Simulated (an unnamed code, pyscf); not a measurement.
hydrogen fluoride (HF) + Cl atom (Cl•) → H atom (H•) + F–Cl, an atom transfer on the doublet surface: F–H broken, Cl–F formed. Single points on ωB97X-D3(BJ)/def2-SVP structures (PySCF, gas phase). Wave-function energies: unnamed code, frozen core, RHF or UHF references. In kJ/mol, from the separated reactants.

| level | barrier | reaction energy |
|---|---|---|
| ωB97X-D3(BJ)/def2-TZVP | 349.84 | +315.12 |
| r²SCAN/def2-TZVP | 307.56 | +311.60 |
| CCSD(T)/cc-pV(D+d)Z | 371.38 | +343.80 |
| CCSDT(Q)/cc-pV(D+d)Z | ? | ? |
| CCSD(T)/cc-pV(T+d)Z | 372.81 | +338.70 |
| CCSD(T)/cc-pV(Q+d)Z | ? | +335.11 |

Task: Some entries are withheld; supply them.

Result: 
- CCSDT(Q)/cc-pV(D+d)Z, barrier: 368.55
- CCSDT(Q)/cc-pV(D+d)Z, reaction energy: +342.48
- CCSD(T)/cc-pV(Q+d)Z, barrier: 368.04

In cc-pV(D+d)Z, going from CCSD(T) to CCSDT(Q) shifts the barrier by -2.83 and the reaction energy by -1.32 kJ/mol. With HF in the quadruple-zeta basis and the correlation energy extrapolated as X⁻³ from X = 3, 4, CCSD(T) gives 364.72 and +333.25; adding the double-zeta shift gives ΔE‡ = 361.89 and ΔE = +331.93 kJ/mol, without core correlation, relativity or geometry relaxation at these levels. At r²SCAN this geometry lies under the product side: in single points on another level's saddle the reverse barrier vanishes, and the forward threshold there is about the reaction energy. The angle at the transferred F is 180°. A UHF reference is spin-contaminated (<S²> up to 0.92). Left out: the spin-orbit lowering of Cl.
